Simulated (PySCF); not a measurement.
**N2H (dinitrogen monohydride): FCI/STO-3G**

What is the energy change on altering one bond length of N2H (dinitrogen monohydride) at FCI/STO-3G? The job is set up through a Python script.

Program for the calculation: PySCF 2.14.0.

10 further runs of the same task are left out: 10 set aside as unsound or not needed.

### Step 1. The molecule

The species is N2H (3 atoms), meant as a doublet with charge 0. As SMILES, `[N]=N`. The shape is that of a GFN2-xTB optimisation.

Bond lengths: N1–N2 1.164 Å, N2–H3 1.037 Å. Angles: N1–N2–H3 124.8°.

### Step 2. The energy at FCI/STO-3G

input.py reads:

```python
from pyscf import gto, scf, mcscf

mol = gto.M(
    atom='''
N      1.351551    -1.210256     0.614577
N     -0.459506    -0.350317    -0.288637
H     -0.892026     1.560574    -0.325940
''',
    unit='bohr',
    basis='sto-3g',
    max_memory=1860,
    spin=1,
    verbose=3,
)

mf = scf.ROHF(mol)
mf.conv_tol = 1e-10
mf.kernel()
if not mf.converged:
    mf = mf.newton().run(mf.mo_coeff, mf.mo_occ)

cas = mcscf.CASCI(mf, mf.mo_coeff.shape[-1] - 2, (mol.nelec[0] - 2, mol.nelec[1] - 2))  # full CI above the frozen core
cas.fix_spin_(ss=0.75)
cas.kernel()
energy = cas.e_tot
print(f'total energy: {energy:.8f} hartree')
```

Command:

```sh
$ OMP_NUM_THREADS=1 python input.py
```

Output:

```text
converged SCF energy = -107.976546489994
CASCI E = -108.114052760286  E(CI) = -34.9306937144884  S^2 = 0.7500000
total energy: -108.11405276 hartree
```

It took 0.93 s on 1 thread of Arm Neoverse V1, shared host; peak memory 0.12 GiB.

### Step 3. The distorted shape at the same level

job.py reads:

```python
from pyscf import gto, mcscf

mol = gto.Mole()
mol.atom = '''
N    0.898305  -1.449360   0.341011
N   -0.060065  -0.994300  -0.136949
H   -0.472040   0.825820  -0.172480
'''
mol.max_memory = 1860
mol.basis = 'sto-3g'
mol.verbose = 4
mol.spin = 1
mol.build()

myscf = mol.ROHF()
myscf.conv_tol = 1e-10
myscf.kernel()
if not myscf.converged:
    myscf = myscf.newton().run(myscf.mo_coeff, myscf.mo_occ)

cas = mcscf.CASCI(myscf, myscf.mo_coeff.shape[-1] - 2, (mol.nelec[0] - 2, mol.nelec[1] - 2))  # full CI above the frozen core
cas.fix_spin_(ss=0.75)
cas.kernel()
e_tot = cas.e_tot
print(f'total energy: {e_tot:.8f} hartree')
```

Command:

```sh
$ OMP_NUM_THREADS=1 python job.py
```

Output:

```text
PySCF version 2.14.0

[INPUT] num. atoms = 3
[INPUT] num. electrons = 15
[INPUT] charge = 0
[INPUT] spin (= nelec alpha-beta = 2S) = 1
[INPUT] symmetry False subgroup None
[INPUT] Mole.unit = angstrom
[INPUT] Symbol           X                Y                Z      unit          X                Y                Z       unit  Magmom
[INPUT]  1 N      0.898305000000  -1.449360000000   0.341011000000 AA    1.697550426327  -2.738893455900   0.644417395464 Bohr   0.0
[INPUT]  2 N     -0.060065000000  -0.994300000000  -0.136949000000 AA   -0.113506399672  -1.878954685655  -0.258796103033 Bohr   0.0
[INPUT]  3 H     -0.472040000000   0.825820000000  -0.172480000000 AA   -0.892026319840   1.560573628188  -0.325939961965 Bohr   0.0

nuclear repulsion = 25.6376515155584
number of shells = 7
number of NR pGTOs = 33
number of NR cGTOs = 11
basis = sto-3g
ecp = {}

******** <class 'pyscf.scf.rohf.ROHF'> ********
method = ROHF
initial guess = minao
damping factor = 0
level_shift factor = 0
DIIS = <class 'pyscf.scf.diis.CDIIS'>
diis_start_cycle = 1
diis_space = 8
diis_damp = 0
SCF conv_tol = 1e-10
SCF conv_tol_grad = None
SCF max_cycles = 50
direct_scf = True
direct_scf_tol = 1e-13
num. doubly occ = 7  num. singly occ = 1
Set gradient conv threshold to 1e-05
init E= -107.769113551023
  HOMO = -0.0640803118200912  LUMO = 0.129591203460448  gap/eV = 5.27007
cycle= 1 E= -107.912487751937  delta_E= -0.143  |g|= 0.124  |ddm|= 1.81
  HOMO = -0.0572595309017917  LUMO = 0.248118940517686  gap/eV = 8.30977
cycle= 2 E= -107.947372346404  delta_E= -0.0349  |g|= 0.0784  |ddm|= 0.393
  HOMO = -0.0516875669224687  LUMO = 0.250320238244541  gap/eV = 8.21805
cycle= 3 E= -107.950842439753  delta_E= -0.00347  |g|= 0.03  |ddm|= 0.111
  HOMO = -0.0518364549006939  LUMO = 0.251074967610839  gap/eV = 8.24264
cycle= 4 E= -107.951185186517  delta_E= -0.000343  |g|= 0.00685  |ddm|= 0.061
  HOMO = -0.0507907873017924  LUMO = 0.250651897900909  gap/eV = 8.20267
cycle= 5 E= -107.951268159258  delta_E= -8.3e-05  |g|= 0.00154  |ddm|= 0.0286
  HOMO = -0.05137661951499  LUMO = 0.251082037768647  gap/eV = 8.23032
cycle= 6 E= -107.951273075149  delta_E= -4.92e-06  |g|= 0.000381  |ddm|= 0.0056
  HOMO = -0.0511084513924128  LUMO = 0.250963626536015  gap/eV = 8.21980
cycle= 7 E= -107.951273219631  delta_E= -1.44e-07  |g|= 0.000134  |ddm|= 0.00103
  HOMO = -0.0511113589319462  LUMO = 0.250970767052949  gap/eV = 8.22007
cycle= 8 E= -107.951273242993  delta_E= -2.34e-08  |g|= 6.96e-05  |ddm|= 0.00038
  HOMO = -0.0510913915486112  LUMO = 0.250965087915642  gap/eV = 8.21938
cycle= 9 E= -107.951273250422  delta_E= -7.43e-09  |g|= 1.85e-05  |ddm|= 0.000221
  HOMO = -0.0510878825213691  LUMO = 0.250963651243645  gap/eV = 8.21924
cycle= 10 E= -107.951273250952  delta_E= -5.3e-10  |g|= 9.81e-06  |ddm|= 4.56e-05
  HOMO = -0.051087584881926  LUMO = 0.250963362766954  gap/eV = 8.21922
cycle= 11 E= -107.951273251118  delta_E= -1.66e-10  |g|= 3.84e-06  |ddm|= 2.89e-05
  HOMO = -0.0510875229986133  LUMO = 0.250963413084703  gap/eV = 8.21922
cycle= 12 E= -107.951273251143  delta_E= -2.48e-11  |g|= 1.55e-06  |ddm|= 1.1e-05
  HOMO = -0.0510874012613193  LUMO = 0.250963364572401  gap/eV = 8.21922
Extra cycle  E= -107.951273251145  delta_E= -2.33e-12  |g|= 1.01e-06  |ddm|= 2.32e-06
converged SCF energy = -107.951273251145

******** <class 'pyscf.mcscf.casci.CASCI'> ********
CAS (6e+5e, 9o), ncore = 2, nvir = 0
natorb = False
canonicalization = True
sorting_mo_energy = False
******** <class 'pyscf.fci.addons.SpinPenaltyFCISolver'> ********
max. cycles = 200
conv_tol = 1e-08
davidson only = True
linear dependence = 1e-12
level shift = 0.001
max iter space = 12
nroots = 1
pspace_size = 400
spin = None
Density matrix diagonal elements [1.99022167 1.98544802 1.92844705 1.91503847 1.96834184 1.00089634
 0.09367052 0.09341033 0.02452576]
CASCI converged
CASCI E = -108.129167563152  E(CI) = -33.4335338476424  S^2 = 0.7500000
total energy: -108.12916756 hartree
```

Wall time 0.95 s (1 thread of Arm Neoverse V1, shared host); peak memory 0.12 GiB.

### Step 4. Outcome

At FCI/STO-3G, 2 core orbitals frozen:

| quantity | value |
| --- | --- |
| first shape: total energy | -108.11405 Eh |
| first shape: dipole moment (Hartree–Fock density) | 1.93 D |
| first shape: correlation energy (2 core orbitals frozen) | -137.5 mEh |
| distorted shape: total energy | -108.12917 Eh |
| distorted shape: dipole moment (Hartree–Fock density) | 0.02 D |
| distorted shape: correlation energy (2 core orbitals frozen) | -177.9 mEh |
| energy change with the N2–H3 bond stretched from 1.037 to 1.867 Å | -0.411 eV |

With the N2–H3 bond stretched from 1.037 to 1.867 Å the energy falls by 0.41 eV (9.5 kcal/mol). The first shape isn't relaxed at this level, so the change isn't measured from a minimum. The minimal basis adds a large error of its own. Mulliken charges (first shape) of the mean-field density run from -0.21 on N2 to +0.21 on H3; they depend strongly on the basis.
